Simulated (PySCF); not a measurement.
Atomic charges against the basis set

Species: 5-methyl-isothiazole, C₄H₅NS.
Numbering: `[CH3:1][c:2]1[cH:3][cH:4][n:5][s:6]1` (hydrogens: H7, H8, H9 on C1; H10 on C3; H11 on C4)

PBE0 throughout (PySCF), one geometry, spherical d and f functions. Isolated species at its PBE0-D3(BJ)/def2-SVP geometry, gas phase. Atoms taken as equivalent share a column and are averaged. The first 7 of 9 kinds of atom are listed.

Mulliken charges (e):

```csv
basis,functions,C1,C2,C3,C4,N5,S6,H7/H8/H9
STO-3G,39,-0.243,-0.116,-0.126,-0.034,-0.322,+0.373,+0.095
6-31G,68,-0.525,-0.444,-0.028,-0.058,-0.569,+0.630,+0.199
6-31G*,98,-0.584,-0.168,-0.160,-0.025,-0.477,+0.421,+0.206
def2-SVP,113,+0.025,-0.267,-0.068,+0.103,-0.348,+0.281,+0.066
pcSseg-1,134,-0.143,-0.480,-0.087,+0.134,-0.476,+0.421,+0.140
"6-311+G(2d,p)",200,-0.858,+0.676,-0.195,-0.097,-0.269,-0.001,+0.168
def2-TZVP,222,-0.383,+0.028,-0.183,-0.074,-0.243,+0.161,+0.145
```

IAO charges (e):

| basis | functions | C1 | C2 | C3 | C4 | N5 | S6 | H7/H8/H9 |
| --- | --- | --- | --- | --- | --- | --- | --- | --- |
| STO-3G | 39 | -0.404 | -0.158 | -0.203 | -0.108 | -0.322 | +0.470 | +0.147 |
| 6-31G | 68 | -0.440 | -0.122 | -0.227 | -0.059 | -0.398 | +0.401 | +0.168 |
| 6-31G* | 98 | -0.424 | -0.132 | -0.224 | -0.031 | -0.439 | +0.454 | +0.160 |
| def2-SVP | 113 | -0.414 | -0.131 | -0.227 | -0.035 | -0.436 | +0.462 | +0.156 |
| pcSseg-1 | 134 | -0.421 | -0.137 | -0.232 | -0.035 | -0.445 | +0.466 | +0.160 |
| 6-311+G(2d,p) | 200 | -0.435 | -0.133 | -0.237 | -0.034 | -0.460 | +0.480 | +0.164 |
| def2-TZVP | 222 | -0.435 | -0.136 | -0.236 | -0.033 | -0.463 | +0.487 | +0.164 |

Hirshfeld charges (e):

```
        basis  functions      C1      C2      C3      C4      N5      S6  H7/H8/H9
       STO-3G         39  -0.030  -0.034  -0.081  -0.006  -0.204  +0.212    +0.025
        6-31G         68  -0.091  -0.018  -0.089  -0.004  -0.214  +0.135    +0.051
       6-31G*         98  -0.092  -0.011  -0.083  +0.004  -0.205  +0.118    +0.050
     def2-SVP        113  -0.111  -0.012  -0.092  -0.006  -0.197  +0.153    +0.052
     pcSseg-1        134  -0.113  -0.014  -0.090  -0.005  -0.202  +0.149    +0.052
6-311+G(2d,p)        200  -0.111  -0.023  -0.090  -0.008  -0.208  +0.156    +0.054
    def2-TZVP        222  -0.115  -0.017  -0.090  -0.006  -0.203  +0.148    +0.054
```

Which scheme is steadiest as the basis changes?

Largest range over the bases for any column: Hirshfeld 0.09 e, IAO 0.14 e, Mulliken 1.16 e. Hirshfeld charges move least and Mulliken charges most, counted in e. Without the minimal STO-3G basis the ranges are Hirshfeld 0.04, IAO 0.09, Mulliken 1.16 e.

How much do the charges still move between the two largest bases, 6-311+G(2d,p) and def2-TZVP?

At most, over all atoms: Mulliken 0.648 e, IAO 0.007 e, Hirshfeld 0.008 e.

What do the same runs give for the total energy, the frontier levels and the dipole moment?

| basis | energy (Eh) | HOMO (eV) | LUMO (eV) | μ (D) |
| --- | --- | --- | --- | --- |
| STO-3G | -601.0129 | -5.20 | 2.40 | 2.37 |
| 6-31G | -607.8457 | -7.48 | -0.64 | 3.53 |
| 6-31G* | -607.9553 | -7.28 | -0.55 | 3.04 |
| def2-SVP | -607.6997 | -7.42 | -0.71 | 3.01 |
| pcSseg-1 | -607.9327 | -7.51 | -0.85 | 3.08 |
| 6-311+G(2d,p) | -608.0494 | -7.43 | -0.92 | 3.06 |
| def2-TZVP | -608.0719 | -7.40 | -0.85 | 2.97 |

The dipole is fixed by the density alone, so its range of 1.16 D shows that the density itself changes with the basis, not only its division among atoms.

Wall times with 11 atoms in the input: PBE0/STO-3G NMR shielding, 2.8 s; PBE0/6-31G NMR shielding, 5.7 s; PBE0/6-31G* NMR shielding, 7.9 s; PBE0/def2-SVP NMR shielding, 8.6 s; PBE0/pcSseg-1 NMR shielding, 18 s; PBE0/6-311+G(2d,p) NMR shielding, 20 s; PBE0/def2-TZVP NMR shielding, 23 s. They ran on one thread (processor not recorded). Each time covers all that its run computed.
